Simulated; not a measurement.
For Ge (P6₃/mmc, No. 194; start mp-1091415; another form than the element's usual one), LDA (plane waves, PAW) gives:

- lattice constant a: 3.967 Å
- lattice parameter c: 13.018 Å

What does PBE-D4 (PAW) give for the same quantities?


- lattice constant a: 4.018 Å (grows by 1.3 %)
- lattice parameter c: 13.195 Å (increases by 1.4 %)

Changes are worked out from the printed values.

Unless a cell is named, each level is at its own relaxed cell (LDA 22.17, PBE-D4 23.06 Å³/atom).

Caveats: the relaxation could not lower the start's symmetry, so the cell can be a saddle point above a distorted one (LDA, PBE-D4). The program's density-functional and Hartree–Fock values are scalar-relativistic unless marked +SOC, with PAW data made under PBE.

A start named mp-… is a Materials Project structure, which can be a computed phase never made.
